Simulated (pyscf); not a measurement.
Thermochemistry of product channels of O=Mo(=O)(OH)–Cl + H₂ on the singlet surface, in kcal/mol, from ωB97M-D3(BJ)/def2-TZVP energies (ideal gas, 1 atm, RRHO with modes under 100 cm⁻¹ raised to 100, one conformer, R ln 2 for chiral ones without a mode under 150 cm⁻¹). Optimised with ωB97X-D3(BJ)/def2-SVP in PySCF.

```json
[
 {"products": "HO–Mo(OH)(OH)–Cl [singlet]", "ΔE": "?", "ΔH(298 K)": "+17.9", "ΔG(900 K)": "+40.5", "ΔG(1200 K)": "?"},
 {"products": "O=MoH(OH)(OH)–Cl", "ΔE": "+9.8", "ΔH(298 K)": "+14.0", "ΔG(900 K)": "+40.7", "ΔG(1200 K)": "+49.6"},
 {"products": "O=MoH(=O)–OH + HCl", "ΔE": "?", "ΔH(298 K)": "+25.4", "ΔG(900 K)": "+20.9", "ΔG(1200 K)": "+19.9"}
]
```

### Question
Complete the blanks.

### Answer

- HO–Mo(OH)(OH)–Cl [singlet], ΔE: +12.5
- HO–Mo(OH)(OH)–Cl [singlet], ΔG(1200 K): +47.9
- O=MoH(=O)–OH + HCl, ΔE: +24.5

These are energies of the channels, which say nothing of barriers. The other spin state of HO–Mo(OH)(OH)–Cl [singlet] is not in these data. The restricted singlet of HO–Mo(OH)(OH)–Cl keeps a small imaginary mode (27i cm⁻¹), so it is not a true minimum, and it is unstable towards spin polarisation, as is usual where a triplet lies low; its energy is less safe. Elements past Kr carry the def2 core potentials, without spin-orbit coupling.
